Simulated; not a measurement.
Two isomers of C5H8O: A = `C=CC1(C)CO1`, B = `CC(=O)C1CC1`.

Computed with an electronic-structure code on PBE0-D4/def2-TZVP structures; ΔE is electronic, products minus reactants. CBS: MP2 limit from def2 TZ/QZ plus the TZ coupled-cluster correction, frozen cores. DFT in def2-TZVPP. B3LYP here is the variant with VWN-RPA as its local correlation; programs differ in this. Each species was taken in one conformer, which may not be the lowest.

A:

Z-matrix (Å, degrees):
```
C
C 1 1.486
C 1 1.460 2 120.1
C 1 1.503 2 115.4 3 -157.3
O 1 1.430 2 114.4 3 66.8
C 2 1.324 1 124.9 3 41.7
H 2 1.088 1 115.1 3 -139.7
H 3 1.088 1 119.2 2 -154.3
H 3 1.087 1 119.8 2 -1.4
H 4 1.091 1 110.4 2 -176.2
H 4 1.093 1 110.3 2 -56.5
H 4 1.092 1 110.6 2 62.9
H 6 1.084 2 121.5 1 179.1
H 6 1.085 2 121.5 1 -0.7
```

B:

Z-matrix (Å, degrees):
```
C
C 1 1.503
H 1 1.094 2 109.9
H 1 1.094 2 109.9 3 -117.3
H 1 1.088 2 110.3 3 121.4
O 2 1.210 1 122.1 3 -121.2
C 2 1.484 1 116.3 3 58.9
C 7 1.511 2 117.0 1 146.3
C 7 1.511 2 117.1 1 -147.0
H 7 1.083 2 116.6 1 -0.2
H 8 1.082 7 116.9 2 -143.5
H 8 1.083 7 115.3 2 -1.7
H 9 1.083 7 115.3 2 1.9
H 9 1.082 7 116.9 2 143.6
```

Which isomer does CCSD(T)/CBS put lower? Give the gap. (Estimate.)

The calculation gave: B, by 96.3 kJ/mol.

Give E(B) − E(A) in kJ/mol with MP2/def2-TZVPP, r2SCAN-D4, B3LYP-D4, CCSD/def2-TZVPP, B2PLYP, PBE-D4, CCSD(T)/def2-TZVPP. (An estimate is asked.)

Computed: MP2/def2-TZVPP -105.9, r2SCAN-D4 -109.8, B3LYP-D4 -102.1, CCSD/def2-TZVPP -100.1, B2PLYP -104.7, PBE-D4 -105.6, CCSD(T)/def2-TZVPP -98.8. None reverses the order clearly.

Largest T1 diagnostic: 0.013.

From PBE to PBE0 (25 % exact exchange), in def2-TZVPP and without D4, E(B) − E(A) moves by −3.7 kJ/mol. In def2-TZVPP, CCSD(T) changes the Hartree–Fock value by +10.9 kJ/mol (the triples alone add +1.3 kJ/mol) and MP2 changes it by +3.8 kJ/mol.

Wall-clock times of runs on species here (14 atoms): PBE-D4/def2-TZVPP single point (2 runs), 2.6 to 3.6 s each; PBE0-D4/def2-TZVPP single point (2 runs), 3 to 4 s each; r2SCAN-D4/def2-TZVPP single point (2 runs), 4.1 to 5.5 s each; PBE0-D4/def2-TZVP relaxation (2 runs), 35 to 37 s each; PBE0-D4/def2-TZVP vibrational analysis, 3.8 min; CCSD(T)/def2-TZVPP single point (2 runs), 7.9 to 9.8 min each. They ran on 4 threads of Intel Xeon Platinum 8375C or Intel Xeon Platinum 8488C. The hosts were shared, and the program was a development build.
